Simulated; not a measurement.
This script for a rigid scan of one bond length of ClH2NSi, SMILES N[Si]Cl with the DFT code, driven from Python holds a mistake.

Script `scan_clh2nsi.py`:
```python
'''Potential curve of ClH2NSi along one bond.'''

import dft as az
from ase import Atoms
import numpy as np

BASIS = '6-31G*'
XC = 'B3LYP'
VDW = 'd3bj'


def main() -> None:
    atoms = Atoms(['N', 'Si', 'Cl', 'H', 'H'], positions=[
        (0.0248, 0.8338, -0.1203),
        (0.4143, -0.2076, 1.1048),
        (0.0262, -2.079, 0.3588),
        (-0.9226, 0.7276, -0.3919),
        (0.3248, 0.8338, -0.1203),
    ])
    geometry = az.Crystal.molecule_from_ase(atoms)

    symbols = [site.symbol for site in geometry.cartesian_sites]
    start = np.array([site.position_ang for site in geometry.cartesian_sites])
    axis = (start[1] - start[0]) / np.linalg.norm(start[1] - start[0])
    moving = [1, 2]
    lengths, energies = [1.456, 1.522, 1.588, 1.654, 1.721, 1.787, 1.853, 1.952], []
    for length in lengths:
        xyz = start.copy()
        xyz[moving] += (length - np.linalg.norm(start[1] - start[0])) * axis
        point = az.Crystal.molecule()
        for symbol, place in zip(symbols, xyz):
            point = point.atom(symbol, place.tolist())
        job = (
            point.calculation()
            .basis(gaussian=BASIS)
            .functional(XC, dispersion=VDW)
        )
        report = job.run(threads=1).report
        energies.append(report['free_energy_ev'])
        print(f'r = {length:6.3f} A  E = {energies[-1]:.5f} eV  <S^2> = {abs(report["mean_field"]["state"]["spin_squared"]):.3f}')

    # quartic fit about the minimum
    fit = np.polynomial.Polynomial.fit(lengths, np.array(energies) - min(energies), 4).convert()
    roots = [r.real for r in fit.deriv().roots() if abs(r.imag) < 1e-9 and fit.deriv(2)(r.real) > 0]
    r_e = min(roots, key=lambda r: abs(r - lengths[int(np.argmin(energies))]))
    print(f'minimum of the fit at {r_e:.4f} A, force constant {fit.deriv(2)(r_e):.2f} eV/A^2')


if __name__ == '__main__':
    main()
```

```console
$ python scan_clh2nsi.py
r =  1.456 A  E = -21819.92725 eV  <S^2> = 0.000
r =  1.522 A  E = -21820.72166 eV  <S^2> = 0.000
r =  1.588 A  E = -21821.22210 eV  <S^2> = 0.000
r =  1.654 A  E = -21821.50867 eV  <S^2> = 0.000
r =  1.721 A  E = -21821.64096 eV  <S^2> = 0.000
r =  1.787 A  E = -21821.65866 eV  <S^2> = 0.000
r =  1.853 A  E = -21821.59682 eV  <S^2> = 0.000
r =  1.952 A  E = -21821.40407 eV  <S^2> = 0.000
minimum of the fit at 1.7661 A, force constant 19.50 eV/A^2
```

The script ran to its end, but the result can't be trusted. Why?

The fault: two atoms almost overlap. The correction:

```diff
--- before
+++ after
@@ -17,3 +17,3 @@
         (-0.9226, 0.7276, -0.3919),
-        (0.3248, 0.8338, -0.1203),
+        (0.5071, 0.6516, -0.9928),
     ])
```

After the fix:

```console
$ python scan_clh2nsi.py
r =  1.456 A  E = -21921.47888 eV  <S^2> = 0.000
r =  1.522 A  E = -21922.34365 eV  <S^2> = 0.000
r =  1.588 A  E = -21922.89474 eV  <S^2> = 0.000
r =  1.654 A  E = -21923.21577 eV  <S^2> = 0.000
r =  1.721 A  E = -21923.37017 eV  <S^2> = 0.000
r =  1.787 A  E = -21923.39998 eV  <S^2> = 0.000
r =  1.853 A  E = -21923.34292 eV  <S^2> = 0.000
r =  1.952 A  E = -21923.14845 eV  <S^2> = 0.000
minimum of the fit at 1.7737 A, force constant 20.47 eV/A^2
```

Caveats:
- Total energies depend on the basis set; only differences at equal settings carry meaning.
- The rest of the molecule is held rigid at a force-field or estimated start geometry, and the basis set is modest; single-reference methods fail as a bond breaks.
- b3lyp holds the VWN-RPA fit, as in Gaussian; the form of ORCA and Turbomole is b3lyp5.
- The orbitals are restricted, so S² is zero by construction.
- Toward dissociation an unrestricted state can lie under the restricted one, by tenths of an eV for polar bonds under a functional and by 1 to 2 eV or more for others.
- Hardware and time: 5.2 s on 1 thread of AMD EPYC 9R45 96-Core Processor (Zen 5) (shared host), peak memory 0.19 GiB.
